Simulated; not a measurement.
in.yaml

```yaml
crystal:
  periodic: [false, false, false]
  atoms:
    - {symbol: Ge, position_ang: [0.000000, 0.000000, -1.697465]}
    - {symbol: C, position_ang: [0.000000, 0.000000, -0.027465]}
    - {symbol: Si, position_ang: [0.000000, 0.000000, 1.724930]}
basis:
  gaussian: {orbitals: cc-pVTZ}
magnetization: {spin_polarized: false, initial_magnetization: 2}
correlation: {method: bccd_t, electrons: outside_noble_gas}
```

```sh
$ dft run in.yaml --threads 2 --pin off --events-out ev --progress --plain --max-ram 15360MiB --backend cuda --devices 0, --max-vram 18GiB
```

The program prints:

```
677 factors; integrals over basis functions are off by at most 1.4e-3 eV
mean field evaluation 1: about -65358.8711 eV, gradient 3.1e1 eV
mean field evaluation 2: about -65358.9830 eV, gradient 3.1e1 eV
mean field evaluation 4: about -65361.8127 eV, gradient 3.5e0 eV
mean field evaluation 8: about -65361.8999 eV, gradient 6.9e-1 eV
mean field evaluation 16: about -65362.1583 eV, gradient 2.1e0 eV
mean field evaluation 32: about -65361.8993 eV, gradient 6.9e-1 eV
mean field evaluation 64: about -65361.9127 eV, gradient 1.6e-4 eV
mean field evaluation 96: about -65362.0586 eV, gradient 1.3e0 eV
mean field evaluation 128: about -65362.2766 eV, gradient 4.3e-6 eV
mean field evaluation 160: about -65362.9771 eV, gradient 1.7e0 eV
...
mean field -65363.31424524 eV, -2402.0574936670 hartree, gradient 2.7e-6 eV, S^2 2.000000; 22 other end points of the search recorded, 0 dependent functions left out
...
determinant -65363.31424524 eV, -2402.0574936670 hartree, with singles and doubles -65372.10789399 eV, -2402.3806542980 hartree
determinant -65363.03053859 eV, -2402.0470676396 hartree, with singles and doubles -65371.93972717 eV, -2402.3744742814 hartree
determinant -65362.27664599 eV, -2402.0193625977 hartree, with singles and doubles -65371.69869323 eV, -2402.3656164475 hartree
determinant -65362.10690453 eV, -2402.0131247141 hartree, with singles and doubles -65371.76623279 eV, -2402.3680984804 hartree
determinant -65361.91274676 eV, -2402.0059895476 hartree, with singles and doubles -65371.87758420 eV, -2402.3721905693 hartree
determinant -65360.62163525 eV, -2401.9585420751 hartree, with singles and doubles -65369.62840395 eV, -2402.2895347197 hartree
determinant -65360.14857522 eV, -2401.9411574393 hartree, with singles and doubles -65369.33094859 eV, -2402.2786034368 hartree
determinant -65363.31424524 eV, -2402.0574936670 hartree, with singles and doubles -65371.99737554 eV, -2402.3765928199 hartree
determinant -65363.03053859 eV, -2402.0470676396 hartree, with singles and doubles -65371.82315243 eV, -2402.3701902388 hartree
determinant -65362.27664599 eV, -2402.0193625977 hartree, with singles and doubles -65371.67680792 eV, -2402.3648121772 hartree
determinant -65362.10690453 eV, -2402.0131247141 hartree, with singles and doubles -65371.70361280 eV, -2402.3657972381 hartree
determinant -65361.91274676 eV, -2402.0059895476 hartree, with singles and doubles -65371.76172825 eV, -2402.3679329416 hartree
...
20 core orbitals not correlated: weight in the atoms' cores, before any rotation towards them, 0.997 or more for the frozen orbitals, at most 0.002 for the correlated occupied ones
reference -65361.91274676 eV, -2402.0059895477 hartree; 7, 5 occupied and 80, 82 virtual orbitals, 677 factors
second order -9.57401651 eV of doubles, -0.17688672 eV of singles
...
cycle   7  -9.82953582 eV  change    7.3e-4 eV  update   5.3e-4
cycle   8  -9.82961725 eV  change   -8.1e-5 eV  update   3.8e-4
cycle   9  -9.82959983 eV  change    1.7e-5 eV  update   2.8e-4
cycle  10  -9.82948515 eV  change    1.1e-4 eV  update   2.0e-4
cycle  11  -9.82951124 eV  change   -2.6e-5 eV  update   1.5e-4
cycle  12  -9.82947057 eV  change    4.1e-5 eV  update   1.1e-4
cycle  13  -9.82942615 eV  change    4.4e-5 eV  update   7.4e-5
cycle  14  -9.82944579 eV  change   -2.0e-5 eV  update   4.3e-5
cycle  15  -9.82943238 eV  change    1.3e-5 eV  update   1.9e-5
cycle  16  -9.82943671 eV  change   -4.3e-6 eV  update   9.6e-6
perturbative correction -0.85454611 eV, -0.0314039902 hartree
WARN: the results are in doubt because among natural orbitals full CI differs from the method by -0.082 eV
Total energy: -65372.59672957 eV, -2402.3986186742 hartree
In doubt: among natural orbitals full CI differs from the method by -0.082 eV
```

The determinant lies 1.40 eV above the lowest one of its kind in the log. The singles that turn the determinant into the Brueckner one have T1 = 0.051.

Ran on 2 threads of AMD EPYC 7R13 with a shared H100 80 GB, shared host: 72 s wall, 0.83 GiB peak host memory.
